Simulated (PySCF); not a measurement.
**C6H10 (1,5-hexadiene) at 3 levels**

Wanted: a comparison of 3 runs (HF/STO-3G, B3LYP/6-31G*, CAM-B3LYP/6-31G*) of C6H10 (1,5-hexadiene). 

Program for the calculation: PySCF 2.14.0.

2 further runs of the same task are left out: 2 set aside as unsound or not needed.

## Step 1: The structure to begin with

C6H10 has 16 atoms, charge 0, and is taken as a singlet. As SMILES, `C=CCCC=C`. The coordinates come from a GFN2-xTB relaxation. This is one conformer, not always the lowest.

Bond lengths: C1–C2 1.319 Å, C2–C3 1.495 Å, C3–C4 1.538 Å, C4–C5 1.495 Å, C5–C6 1.320 Å, C1–H7 1.078 Å, C1–H8 1.077 Å, C2–H9 1.083 Å, C3–H10 1.094 Å, C3–H11 1.092 Å, C4–H12 1.092 Å, C4–H13 1.094 Å, C5–H14 1.083 Å, C6–H15 1.078 Å, C6–H16 1.077 Å. Some angles: C1–C2–C3 124.7°, C2–C3–C4 111.8°, C3–C4–C5 111.3°, C4–C5–C6 124.5°, C1–C2–H9 120.2°, C3–C2–H9 115.1°, C2–C1–H7 121.6°, C2–C1–H8 122.2°, C2–C3–H10 108.9°, C2–C3–H11 110.0°.

## Step 2: The energy at HF/STO-3G (run 1)

run.py

```python
# 1,5-hexadiene
from pyscf import gto, scf

system = gto.M(
    atom='''
C      0.614350    -0.731570     4.594642
C      1.734674     0.401586     2.676986
C      2.144178    -0.765339     0.137345
C      0.863832     0.767569    -1.972893
C     -1.946985     0.759273    -1.686033
C     -3.539155    -0.076742    -3.413601
H     -0.093201    -2.636565     4.444655
H      0.359426     0.181414     6.395816
H      2.422799     2.319941     2.873612
H      4.174840    -0.835542    -0.247327
H      1.415613    -2.695203     0.121113
H      1.383355    -0.020182    -3.807590
H      1.549613     2.716821    -1.889178
H     -2.636981     1.483378     0.098587
H     -2.892849    -0.815096    -5.199355
H     -5.553527    -0.053706    -3.126779
''',
    unit='bohr',
    max_memory=1860,
    charge=0,
    basis='sto-3g',
    verbose=4,
    spin=0,
)

mf = scf.RHF(system)
mf.conv_tol = 1e-10
mf.kernel()
if not mf.converged:
    mf = mf.newton().run(mf.mo_coeff, mf.mo_occ)

e_tot = mf.e_tot
print(f'total energy: {e_tot:.8f} hartree')
```

On the command line:

```
OMP_NUM_THREADS=1 python run.py
```

The log of the run:

```text
PySCF version 2.14.0

[... 68 lines left out ...]
converged SCF energy = -230.171586621215
total energy: -230.17158662 hartree
```

Wall time 1.1 s (1 thread of Intel Xeon at 2.70GHz, shared host); peak memory 0.1 GiB.

## Step 3: The energy at B3LYP/6-31G(d) (spherical functions) (run 2)

input.py

```python
# 1,5-hexadiene
from pyscf import gto, dft

mol = gto.Mole()
mol.atom = [
    ('C', (0.325100, -0.387130, 2.431380)),
    ('C', (0.917950, 0.212510, 1.416600)),
    ('C', (1.134650, -0.405000, 0.072680)),
    ('C', (0.457120, 0.406180, -1.044010)),
    ('C', (-1.030300, 0.401790, -0.892210)),
    ('C', (-1.872840, -0.040610, -1.806400)),
    ('H', (-0.049320, -1.395210, 2.352010)),
    ('H', (0.190200, 0.096000, 3.384520)),
    ('H', (1.282090, 1.227660, 1.520650)),
    ('H', (2.209230, -0.442150, -0.130880)),
    ('H', (0.749110, -1.426240, 0.064090)),
    ('H', (0.732040, -0.010680, -2.014890)),
    ('H', (0.820020, 1.437680, -0.999710)),
    ('H', (-1.395430, 0.784970, 0.052170)),
    ('H', (-1.530830, -0.431330, -2.751380)),
    ('H', (-2.938800, -0.028420, -1.654620)),
]
mol.basis = '6-31g*'
mol.verbose = 3
mol.max_memory = 1860
mol.build()

mf = dft.RKS(mol, xc='b3lyp')
mf.conv_tol = 1e-10
mf.grids.level = 5
mf.kernel()
if not mf.converged:
    mf = mf.newton().run(mf.mo_coeff, mf.mo_occ)

energy = mf.e_tot
print('Final energy', energy)
```

On the command line:

```
OMP_NUM_THREADS=1 python input.py
```

The log of the run:

```text
converged SCF energy = -234.604903509319
Final energy -234.6049035093187
```

Run time: 39 s. Hardware: 1 thread of Intel Xeon at 2.70GHz, shared host; peak memory 0.56 GiB.

## Step 4: A single-point energy at CAM-B3LYP/6-31G(d) (spherical functions) (run 3)

calc.py

```python
# 1,5-hexadiene
from pyscf import gto, dft

mol = gto.M(
    atom='''
C      0.614350    -0.731570     4.594642
C      1.734674     0.401586     2.676986
C      2.144178    -0.765339     0.137345
C      0.863832     0.767569    -1.972893
C     -1.946985     0.759273    -1.686033
C     -3.539155    -0.076742    -3.413601
H     -0.093201    -2.636565     4.444655
H      0.359426     0.181414     6.395816
H      2.422799     2.319941     2.873612
H      4.174840    -0.835542    -0.247327
H      1.415613    -2.695203     0.121113
H      1.383355    -0.020182    -3.807590
H      1.549613     2.716821    -1.889178
H     -2.636981     1.483378     0.098587
H     -2.892849    -0.815096    -5.199355
H     -5.553527    -0.053706    -3.126779
''',
    verbose=3,
    basis='6-31g*',
    max_memory=1860,
    unit='bohr',
    spin=0,
)

mf = dft.RKS(mol)
mf.xc = 'cam-b3lyp'
mf.conv_tol = 1e-10
mf.grids.level = 5
mf.kernel()
if not mf.converged:
    mf = mf.newton().run(mf.mo_coeff, mf.mo_occ)

e_tot = mf.e_tot
print('E(%s) = %.9f' % ('CAM-B3LYP', e_tot))
```

On the command line:

```
OMP_NUM_THREADS=1 python calc.py
```

The log of the run:

```text
converged SCF energy = -234.452048224247
E(CAM-B3LYP) = -234.452048224
```

Wall time 67 s (1 thread of Intel Xeon at 2.70GHz, shared host); peak memory 0.56 GiB.

## Step 5: Overview of the runs

```tsv
run	level	integration grid	energy (Eh)	dipole moment (D)	HOMO energy (eV)	LUMO energy (eV)	wall time
1	HF/STO-3G	–	-230.171587	0.33	-8.21	8.65	1.1 s
2	B3LYP/6-31G* (spherical functions)	5	-234.604904	0.41	-6.71	0.63	39 s
3	CAM-B3LYP/6-31G* (spherical functions)	5	-234.452048	0.40	-8.28	2.10	67 s
```

## Step 6: Summary of results

| quantity | value |
| --- | --- |
| run 3: total energy | -234.45205 Eh |
| run 3: dipole moment | 0.40 D |
| run 3: HOMO energy | -8.28 eV |
| run 3: LUMO energy | 2.10 eV |
| run 3: HOMO–LUMO gap | 10.38 eV |

In words: The dipole moment (its size) runs from 0.33 D (HF/STO-3G) to 0.41 D (B3LYP/6-31G*). The two ends differ in method and basis. The HOMO–LUMO gap runs from 7.34 eV (B3LYP/6-31G*) to 16.86 eV (HF/STO-3G). Totals of different functionals can't be ranked against each other. In run 1 the basis is minimal, so the values are rough. All runs together took 1.8 min, the longest 67 s.
